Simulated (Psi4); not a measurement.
**wB97M-V/def2-SVPD run of CH4AlN (SMILES C#[N+][AlH3-])**

Aim: the energy change on altering one bond length of CH4AlN at wB97M-V/def2-SVPD, from 2 runs. 

The results are computed with Psi4 1.11.

3 further runs of the same task are left out: 3 set aside as unsound or not needed.

**1. The molecule**

CH4AlN has 7 atoms, charge 0, and is taken as a singlet. SMILES: `C#[N+][AlH3-]`. Geometry: a GFN2-xTB relaxation, a rough one for these elements and not checked as a minimum.

Bond lengths: C1–N2 1.139 Å, N2–Al3 2.000 Å, C1–H4 1.060 Å, Al3–H5 1.564 Å, Al3–H6 1.565 Å, Al3–H7 1.566 Å. Angles: C1–N2–Al3 178.2°, N2–C1–H4 179.8°, N2–Al3–H5 97.0°, N2–Al3–H6 96.3°, N2–Al3–H7 96.1°, H5–Al3–H6 118.7°, H5–Al3–H7 118.8°, H6–Al3–H7 118.7°.

**2. The energy at wB97M-V/def2-SVPD**

File input.json:

```json
{
  "schema_name": "qcschema_input",
  "schema_version": 1,
  "molecule": {
    "schema_name": "qcschema_molecule",
    "schema_version": 2,
    "symbols": ["C", "N", "Al", "H", "H", "H", "H"],
    "geometry": [-1.37186558, -3.24938407, 0.43231265, -0.57521374, -1.27038728, 0.1442428, 0.91610143, 2.174848, -0.29349336, -2.11764599, -5.08886238, 0.70339386, -0.14853247, 2.68499847, -3.00334173, -0.44198804, 3.41292097, 2.02380219, 3.73914439, 1.33586629, -0.0069164],
    "molecular_charge": 0,
    "molecular_multiplicity": 1,
    "fix_symmetry": "c1"
  },
  "driver": "energy",
  "model": {
    "method": "wb97m-v",
    "basis": "def2-SVPD"
  },
  "keywords": {
    "reference": "rks",
    "puream": true,
    "e_convergence": 1e-09,
    "d_convergence": 1e-08,
    "scf_type": "pk",
    "dft_radial_points": 99,
    "dft_spherical_points": 590
  }
}
```

Run with:

```
psi4 --qcschema input.json -n 1 --memory 1600MB
```

stdout:

```text
[...]
  Running in c1 symmetry.
[...]
  Nuclear repulsion =   83.929207926437144
[...]
  Multiplicity = 1
[...]
  Nalpha       = 15
  Nbeta        = 15
[...]
    Number of basis functions: 96
[...]
   @RKS iter   1:  -337.35611411531562   -9.11780e-01   4.16039e-03 ADIIS/DIIS
[...]
   @RKS iter  10:  -337.43725632134812   -9.83391e-12   4.41265e-09 DIIS
[...]
    Orbital Energies [Eh]
    ---------------------
    Doubly Occupied:
       1A    -56.251912     2A    -14.617036     3A    -10.491501
       4A     -4.239574     5A     -2.760050     6A     -2.753846
       7A     -2.753841     8A     -1.120556     9A     -0.777027
      10A     -0.653624    11A     -0.549969    12A     -0.549957
      13A     -0.451671    14A     -0.355573    15A     -0.355489
[...]
  @RKS Final Energy:  -337.43725632134812
   => Energetics <=
    Nuclear Repulsion Energy =             83.9292079264371438
    One-Electron Energy =                -630.5593272082177236
    Two-Electron Energy =                 232.7941498854580971
    DFT Exchange-Correlation Energy =     -23.7250898611233261
    Empirical Dispersion Energy =           0.0000000000000000
    VV10 Nonlocal Energy =                  0.1238029360977056
    Total Energy =                       -337.4372563213481158
[...]
 Multipole Moments:
 ------------------------------------------------------------------------------------
     Multipole            Electronic (a.u.)      Nuclear  (a.u.)        Total (a.u.)
 ------------------------------------------------------------------------------------
 L = 1.  Multiply by 2.5417464519 to convert [e a0] to [Debye]
 Dipole X            :         -1.0020871            0.0303027           -0.9717844
 Dipole Y            :         -2.3092110           -0.0136428           -2.3228538
 Dipole Z            :          0.2851857            0.0294718            0.3146575
 Magnitude           :                                                    2.5375232
[...]
```

The result, in JSON:

```text
{
 "driver": "energy",
 "model": {
  "method": "wb97m-v",
  "basis": "def2-SVPD"
 },
 "success": true,
 "return_result": -337.4372563213481,
 "properties": {
  "calcinfo_nbasis": 96,
  "calcinfo_nmo": 96,
  "calcinfo_nalpha": 15,
  "calcinfo_nbeta": 15,
  "calcinfo_natom": 7,
  "nuclear_repulsion_energy": 83.92920792643714,
  "return_energy": -337.4372563213481,
  "scf_one_electron_energy": -630.5593272082177,
  "scf_two_electron_energy": 232.7941498854581,
  "scf_vv10_energy": 0.12380293609770558,
  "scf_xc_energy": -23.725089861123326,
  "scf_dipole_moment": [-0.9717844227537054, -2.322853819743112, 0.3146574678489393],
  "scf_total_energy": -337.4372563213481,
  "scf_iterations": 10
 }
}
```

It took 88 s on 1 thread of AMD EPYC 9R45 (Zen 5), shared host; peak memory 0.97 GiB.

**3. The distorted shape**

File calc.in:

```
memory 1600 mb

molecule mol {
  0 1
  C     -0.789186    -1.876562     0.251632
  N     -0.304390    -0.672260     0.076330
  Al     0.484780     1.150880    -0.155310
  H     -1.183836    -2.849972     0.395082
  H     -0.078600     1.420840    -1.589300
  H     -0.233890     1.806040     1.070950
  H      1.978670     0.706910    -0.003660
  symmetry c1
  no_reorient
  no_com
}

set {
  basis                def2-SVPD
  puream               true
  e_convergence        1e-09
  d_convergence        1e-08
  scf_type             pk
  dft_radial_points    99
  dft_spherical_points 590
}

energy_value, wavefunction = energy('wb97m-v', return_wfn=True)
```

Run with:

```
psi4 -i calc.in -o calc.out -n 1
```

calc.out:

```text
[...]
  Running in c1 symmetry.
[...]
  Nuclear repulsion =   80.403225133845666
[...]
  Multiplicity = 1
[...]
  Nalpha       = 15
  Nbeta        = 15
[...]
    Number of basis functions: 96
[...]
   @RKS iter   1:  -337.28114805300504   -1.10545e+00   4.56687e-03 DIIS/ADIIS
[...]
   @RKS iter  11:  -337.38861279925891   -2.10321e-12   2.70831e-09 DIIS
[...]
    Orbital Energies [Eh]
    ---------------------
    Doubly Occupied:
       1A    -56.255090     2A    -14.650191     3A    -10.531942
       4A     -4.242753     5A     -2.763355     6A     -2.756943
       7A     -2.756937     8A     -1.055418     9A     -0.793105
      10A     -0.646921    11A     -0.509858    12A     -0.509825
      13A     -0.454693    14A     -0.356299    15A     -0.356211
[...]
  @RKS Final Energy:  -337.38861279925891
   => Energetics <=
    Nuclear Repulsion Energy =             80.4032251338456661
    One-Electron Energy =                -623.5691944678446816
    Two-Electron Energy =                 229.2496646043852593
    DFT Exchange-Correlation Energy =     -23.5960214342424273
    Empirical Dispersion Energy =           0.0000000000000000
    VV10 Nonlocal Energy =                  0.1237133645971675
    Total Energy =                       -337.3886127992589650
[...]
 Multipole Moments:
 ------------------------------------------------------------------------------------
     Multipole            Electronic (a.u.)      Nuclear  (a.u.)        Total (a.u.)
 ------------------------------------------------------------------------------------
 L = 1.  Multiply by 2.5417464519 to convert [e a0] to [Debye]
 Dipole X            :         -0.8135188           -0.1537519           -0.9672707
 Dipole Y            :         -2.4711356            0.1513028           -2.3198328
 Dipole Z            :          0.5092179           -0.1924799            0.3167379
 Magnitude           :                                                    2.5332903
[...]
```

Run time: 99 s. Hardware: 1 thread of AMD EPYC 9R45 (Zen 5), shared host; peak memory 0.97 GiB.

**4. Outcome**

Level: wB97M-V/def2-SVPD.

| quantity | value |
| --- | --- |
| first shape: total energy | -337.43726 Eh |
| first shape: dipole moment | 6.45 D |
| first shape: HOMO energy | -9.67 eV |
| first shape: LUMO energy | 0.70 eV |
| first shape: HOMO–LUMO gap | 10.37 eV |
| distorted shape: total energy | -337.38861 Eh |
| distorted shape: dipole moment | 6.44 D |
| distorted shape: HOMO energy | -9.69 eV |
| distorted shape: LUMO energy | -0.58 eV |
| distorted shape: HOMO–LUMO gap | 9.11 eV |
| energy change with the C1–N2 bond stretched from 1.139 to 1.310 Å | 1.324 eV |

What this shows: With the C1–N2 bond stretched from 1.139 to 1.310 Å the energy rises by 1.32 eV (31 kcal/mol). The first shape isn't relaxed at this level, so the change isn't measured from a minimum.
